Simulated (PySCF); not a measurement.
## Substituent effects on chemical shifts

Parent skeleton `[CH2:1]1[CH2:2][CH2:3]1`; one hydrogen on atom 1 is replaced by X. Hydrogens on one atom are averaged.

Theory: NMR shieldings at PBE0/pcSseg-1/GIAO, geometry: PBE0-D3(BJ)/def2-SVP, in PySCF 2.14.0 with density-fitted response routines (no solvent, equivalent nuclei averaged, no relativistic terms, one computed conformer).

Shifts are taken against calculated references (same method and geometry level): ¹³C, ¹H against TMS.

Parent (X = H): C1 -1.4, C2/C3 -1.4, H(C1) 0.26, H(C2)/H(C3) 0.26 ppm. Effects are Δδ = δ(X) − δ(H), positive for deshielding.

Problem. Give Δδ (ppm) for X = NHSiH3, isopropenyl, 4-pyridyl, OC2H5, OGeH3, SSiH3, BF2, 2-thienyl, CONMe2.

Solution. 
```
          X           SMILES     C1  C2/C3  H(C1)  H(C2)/H(C3)
     NHSiH3     [SiH3]NC1CC1  +27.5  +12.0  +1.90        +0.20
isopropenyl      C=C(C)C1CC1  +20.6   +8.1  +0.77        +0.19
  4-pyridyl  c1cc(C2CC2)ccn1  +18.6  +16.4  +1.24        +0.67
      OC2H5         CCOC1CC1  +54.4   +8.0  +2.62        +0.19
      OGeH3   [GeH3][O]C1CC1  +53.4  +10.7  +2.94        +0.22
      SSiH3     [SiH3]SC1CC1  +15.1  +12.8  +1.27        +0.42
        BF2       FB(F)C1CC1   -4.7   +8.8  -0.37        +0.48
  2-thienyl   c1csc(C2CC2)c1  +17.2  +17.8  +1.67        +0.60
     CONMe2  CN(C)C(=O)C1CC1  +11.2  +11.9  +1.17        +0.54
```

Problem. Which position responds most, and to which substituents?

Solution. C1: from -4.7 ppm with BF2 to +54.4 ppm with OC2H5.

Cost: 10 timed runs behind this (PBE0/pcSseg-1 NMR shielding; inputs of 9 to 19 atoms) needed 2.5 to 31 s of wall time each (median 13 s), on one thread of various AMD EPYC and Arm Neoverse processors (where recorded). Some hosts were shared with other jobs.
